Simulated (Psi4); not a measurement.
# PH2 (SMILES [PH2]) at UHF/cc-pVDZ (density fitting with def2-universal-jkfit, sweep point 3)

What is the vertical ionisation energy of PH2 at UHF/cc-pVDZ (density fitting with def2-universal-jkfit, sweep point 3)? 

The results are computed with Psi4 1.11.

2 further runs of the same task are left out: 2 set aside as unsound or not needed. Runs told in other sessions of the task aren't counted.

## 1. Starting point

PH2: 3 atoms, total charge 0, spin state doublet. SMILES: `[PH2]`. The shape is that of a PBE0-D4/def2-TZVP optimisation.

Bond lengths: P1–H2 1.424 Å, P1–H3 1.424 Å. Angles: H2–P1–H3 91.5°.

## 2. A single-point energy at UHF/cc-pVDZ (density fitting with def2-universal-jkfit, sweep point 3)

The input, job.dat:

```
memory 1.6 GB

molecule system {
  0 2
  P      0.525730    -0.309370     0.258210
  H      0.114640     1.051490     0.176750
  H     -0.640370    -0.742120    -0.434970
  symmetry c1
}

set {
  reference    uhf
  puream       true
  scf_type     df
  df_basis_scf def2-universal-jkfit
  maxiter      100
}

E, wfn = energy("hf/cc-pVDZ", return_wfn=True)
print_variables()
```

On the command line:

```bash
$ psi4 -i job.dat -o job.out -n 1
```

job.out:

```text
[...]
  Running in c1 symmetry.
[...]
  Nuclear repulsion =   11.408385682516982
[...]
  Multiplicity = 2
[...]
  Nalpha       = 9
  Nbeta        = 8
[...]
    Number of basis functions: 28
[...]
   @DF-UHF iter   1:  -341.85260187504031   -4.68554e-01   4.52221e-03 ADIIS/DIIS
[...]
   @DF-UHF iter   9:  -341.87204922895501   -1.71465e-08   4.42609e-07 DIIS
[...]
   @S^2 Observed:                7.639975951E-01
[...]
    Orbital Energies [Eh]
    ---------------------
    Alpha Occupied:
       1A    -79.960750     2A     -7.502938     3A     -5.407012
       4A     -5.393826     5A     -5.392031     6A     -0.855666
       7A     -0.519010     8A     -0.427659     9A     -0.373906
    Alpha Virtual:
      10A      0.166890    11A      0.174121    12A      0.453174
      13A      0.473047    14A      0.575435    15A      0.583871
      16A      0.621096    17A      0.629306    18A      0.633304
      19A      0.717842    20A      0.763150    21A      0.989709
      22A      1.161398    23A      1.603138    24A      1.631118
      25A      1.727148    26A      1.817883    27A      2.266021
[...]
  @DF-UHF Final Energy:  -341.87204922895501
   => Energetics <=
    Nuclear Repulsion Energy =             11.4083856825169825
    One-Electron Energy =                -495.4249455474038086
    Two-Electron Energy =                 142.1445106359318231
    Total Energy =                       -341.8720492289550066
  UHF NO Occupations:
  HONO-2 :    7  A 1.9993402
  HONO-1 :    8  A 1.9938462
  HONO-0 :    9  A 1.0000000
  LUNO+0 :   10  A 0.0061538
  LUNO+1 :   11  A 0.0006598
[...]
 Multipole Moments:
 ------------------------------------------------------------------------------------
     Multipole            Electronic (a.u.)      Nuclear  (a.u.)        Total (a.u.)
 ------------------------------------------------------------------------------------
 L = 1.  Multiply by 2.5417464519 to convert [e a0] to [Debye]
 Dipole X            :          1.3471166           -1.5940472           -0.2469305
 Dipole Y            :         -0.7155655            0.8467280            0.1311625
 Dipole Z            :         -0.0000000           -0.0000000           -0.0000000
 Magnitude           :                                                    0.2796038
[...]
```

It took 2 s on 1 thread of AMD EPYC 7B13 (Zen 3), shared host; peak memory 0.24 GiB.

## 3. The singlet cation

The input, job.in:

```
memory 1.6 GB

molecule system {
  1 1
  P      0.525730    -0.309370     0.258210
  H      0.114640     1.051490     0.176750
  H     -0.640370    -0.742120    -0.434970
  symmetry c1
}

set puream true
set scf_type df
set df_basis_scf def2-universal-jkfit

result, w = energy('hf/cc-pVDZ', return_wfn=True)
```

On the command line:

```bash
$ psi4 job.in job.out -n 1
```

job.out:

```text
[...]
  Running in c1 symmetry.
[...]
  Nuclear repulsion =   11.408385682516982
[...]
  Multiplicity = 1
[...]
  Nalpha       = 8
  Nbeta        = 8
[...]
    Number of basis functions: 28
[...]
   @DF-RHF iter   1:  -341.49739644985692   -1.13348e-01   6.46237e-03 ADIIS/DIIS
[...]
   @DF-RHF iter   7:  -341.52948753595001   -1.48862e-09   1.92469e-07 DIIS
[...]
    Orbital Energies [Eh]
    ---------------------
    Doubly Occupied:
       1A    -80.345389     2A     -7.879353     3A     -5.772295
       4A     -5.769232     5A     -5.768129     6A     -1.139865
       7A     -0.824817     8A     -0.729122
[...]
  @DF-RHF Final Energy:  -341.52948753595001
   => Energetics <=
    Nuclear Repulsion Energy =             11.4083856825169825
    One-Electron Energy =                -489.4193367404931223
    Two-Electron Energy =                 136.4814635220261323
    Total Energy =                       -341.5294875359500111
[...]
 Multipole Moments:
 ------------------------------------------------------------------------------------
     Multipole            Electronic (a.u.)      Nuclear  (a.u.)        Total (a.u.)
 ------------------------------------------------------------------------------------
 L = 1.  Multiply by 2.5417464519 to convert [e a0] to [Debye]
 Dipole X            :          1.1364683           -1.5940472           -0.4575789
 Dipole Y            :         -0.6036714            0.8467280            0.2430566
 Dipole Z            :         -0.0000000           -0.0000000           -0.0000000
 Magnitude           :                                                    0.5181264
[...]
```

Wall time 1.9 s (1 thread of AMD EPYC 7B13 (Zen 3), shared host); peak memory 0.24 GiB.

## 4. Results

Level: UHF/cc-pVDZ (density fitting with def2-universal-jkfit, sweep point 3).

```
                                          quantity          value
                         doublet PH2: total energy  -341.87205 Eh
                        doublet PH2: dipole moment         0.71 D
   doublet PH2: HOMO energy (highest over α and β)      -10.17 eV
    doublet PH2: LUMO energy (lowest over α and β)        1.32 eV
                                 doublet PH2: ⟨S²⟩          0.764
                      singlet cation: total energy  -341.52949 Eh
                       singlet cation: HOMO energy      -19.84 eV
                       singlet cation: LUMO energy       -8.53 eV
                     singlet cation: HOMO–LUMO gap       11.31 eV
vertical ionisation energy (to the singlet cation)       9.322 eV
```

In words: Removing an electron at fixed nuclei costs 9.32 eV (899 kJ/mol).
